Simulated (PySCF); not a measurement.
CHCl₃, triplet, at the geometry of the source list (a higher spin typed on purpose: for a closed-shell molecule this is an excited state); PySCF with HF/STO-3G.

Input for PySCF:
```python
from pyscf import gto, scf

mol = gto.M(
    atom='''
Cl   -0.800000    1.481100   -0.435100
C     0.002900    0.001100    0.115800
Cl   -0.902500   -1.429700   -0.405600
Cl    1.668900   -0.063700   -0.483400
H     0.030600    0.011200    1.208400
''',
    basis='sto-3g',
    charge=0,
    spin=2,
    verbose=4,
)

mf = scf.UHF(mol)
mf.conv_tol = 1e-11
mf.kernel()
```

The log (banner, timings and long lists left out):

```
PySCF version 2.14.0

[INPUT] verbose = 4
[INPUT] num. atoms = 5
[INPUT] num. electrons = 58
[INPUT] charge = 0
[INPUT] spin (= nelec alpha-beta = 2S) = 2
[INPUT] symmetry False subgroup None
[INPUT] Mole.unit = angstrom
[INPUT] Symbol           X                Y                Z      unit          X                Y                Z       unit  Magmom
[INPUT]  1 Cl    -0.800000000000   1.481100000000  -0.435100000000 AA   -1.511780899652   2.798873363093  -0.822219836798 Bohr   0.0
[INPUT]  2 C      0.002900000000   0.001100000000   0.115800000000 AA    0.005480205761   0.002078698737   0.218830285225 Bohr   0.0
[INPUT]  3 Cl    -0.902500000000  -1.429700000000  -0.405600000000 AA   -1.705477827420  -2.701741440291  -0.766472916124 Bohr   0.0
[INPUT]  4 Cl     1.668900000000  -0.063700000000  -0.483400000000 AA    3.153763929287  -0.120375554135  -0.913493608615 Bohr   0.0
[INPUT]  5 H      0.030600000000   0.011200000000   1.208400000000 AA    0.057825619412   0.021164932595   2.283545048924 Bohr   0.0

nuclear repulsion = 263.271923455643
number of shells = 19
number of NR pGTOs = 99
number of NR cGTOs = 33
basis = sto-3g
ecp = {}

******** <class 'pyscf.scf.uhf.UHF'> ********
method = UHF
initial guess = minao
damping factor = 0
level_shift factor = 0
DIIS = <class 'pyscf.scf.diis.CDIIS'>
diis_start_cycle = 1
diis_space = 8
diis_damp = 0
SCF conv_tol = 1e-11
SCF conv_tol_grad = None
SCF max_cycles = 50
direct_scf = True
direct_scf_tol = 1e-13
number electrons alpha = 30  beta = 28
Set gradient conv threshold to 3.16228e-06
init E= -1401.16709214495

cycle= 1 E= -1401.23113449068  delta_E= -0.064  |g|= 0.332  |ddm|=  2.9

cycle= 2 E= -1401.32773004527  delta_E= -0.0966  |g|= 0.157  |ddm|= 0.782

cycle= 3 E= -1401.34592700714  delta_E= -0.0182  |g|= 0.0325  |ddm|= 0.234

cycle= 4 E= -1401.348545708  delta_E= -0.00262  |g|= 0.0124  |ddm|= 0.162

cycle= 5 E= -1401.34901603171  delta_E= -0.00047  |g|= 0.00322  |ddm|= 0.094

cycle= 6 E= -1401.34904629785  delta_E= -3.03e-05  |g|= 0.000952  |ddm|= 0.0213

cycle= 7 E= -1401.34904918777  delta_E= -2.89e-06  |g|= 0.000313  |ddm|= 0.00486

cycle= 8 E= -1401.34904963521  delta_E= -4.47e-07  |g|= 0.000187  |ddm|= 0.00252

cycle= 9 E= -1401.34904969362  delta_E= -5.84e-08  |g|= 0.000196  |ddm|= 0.000359

cycle= 10 E= -1401.34904940278  delta_E= 2.91e-07  |g|= 0.0001  |ddm|= 0.00278

cycle= 11 E= -1401.34904936385  delta_E= 3.89e-08  |g|= 3.35e-05  |ddm|= 0.00175

cycle= 12 E= -1401.34904936756  delta_E= -3.71e-09  |g|= 1.62e-05  |ddm|= 0.000229

cycle= 13 E= -1401.3490493687  delta_E= -1.15e-09  |g|= 7.97e-06  |ddm|= 0.000121

cycle= 14 E= -1401.34904936914  delta_E= -4.38e-10  |g|= 6.92e-06  |ddm|= 6.03e-05

cycle= 15 E= -1401.34904936958  delta_E= -4.37e-10  |g|= 6.86e-06  |ddm|= 5.71e-05

cycle= 16 E= -1401.34904936944  delta_E= 1.4e-10  |g|= 6.82e-06  |ddm|= 1.83e-05

cycle= 17 E= -1401.34904936947  delta_E= -2.82e-11  |g|= 6.83e-06  |ddm|= 3.58e-06

cycle= 18 E= -1401.34904936833  delta_E= 1.13e-09  |g|= 6.59e-06  |ddm|= 0.000153

cycle= 19 E= -1401.34904936785  delta_E= 4.87e-10  |g|= 6.58e-06  |ddm|= 7.28e-05

cycle= 20 E= -1401.34904936785  delta_E= -4.09e-12  |g|= 6.57e-06  |ddm|= 3.94e-06

cycle= 21 E= -1401.34904936785  delta_E= -2.73e-12  |g|= 6.57e-06  |ddm|= 1.59e-06

cycle= 22 E= -1401.34904936785  delta_E= 4.09e-12  |g|= 6.57e-06  |ddm|= 5.58e-07

cycle= 23 E= -1401.34904936788  delta_E= -3.23e-11  |g|= 6.57e-06  |ddm|= 4.3e-06

cycle= 24 E= -1401.34904936788  delta_E= 2.73e-12  |g|= 6.57e-06  |ddm|= 1.04e-06

cycle= 25 E= -1401.34904936778  delta_E= 9.75e-11  |g|= 6.56e-06  |ddm|= 1.48e-05

cycle= 26 E= -1401.34904936812  delta_E= -3.37e-10  |g|= 6.62e-06  |ddm|= 4.65e-05

cycle= 27 E= -1401.34904936713  delta_E= 9.87e-10  |g|= 6.52e-06  |ddm|= 0.000139

cycle= 28 E= -1401.3490493669  delta_E= 2.34e-10  |g|= 6.6e-06  |ddm|= 3.85e-05

cycle= 29 E= -1401.3490493664  delta_E= 5.02e-10  |g|= 6.35e-06  |ddm|= 7.29e-05

cycle= 30 E= -1401.34904936412  delta_E= 2.28e-09  |g|= 5.84e-06  |ddm|= 0.000358

cycle= 31 E= -1401.34904936084  delta_E= 3.28e-09  |g|= 5.1e-06  |ddm|= 0.000607

cycle= 32 E= -1401.3490493581  delta_E= 2.75e-09  |g|= 4.18e-06  |ddm|= 0.000665

cycle= 33 E= -1401.34904935507  delta_E= 3.03e-09  |g|= 1.69e-06  |ddm|= 0.00148

cycle= 34 E= -1401.34904935501  delta_E= 6.43e-11  |g|= 1.53e-06  |ddm|= 0.000195

cycle= 35 E= -1401.34904935502  delta_E= -1.3e-11  |g|= 1.73e-06  |ddm|= 3.15e-05

cycle= 36 E= -1401.349049355  delta_E= 2.05e-11  |g|= 1.61e-06  |ddm|= 9.03e-05

cycle= 37 E= -1401.349049355  delta_E= -2.5e-12  |g|= 1.64e-06  |ddm|= 1.88e-05

Extra cycle  E= -1401.34904935502  delta_E= -1.82e-11  |g|= 2.02e-06  |ddm|= 1.11e-05
converged SCF energy = -1401.34904935502  <S^2> = 2.019665  2S+1 = 3.0130815
```
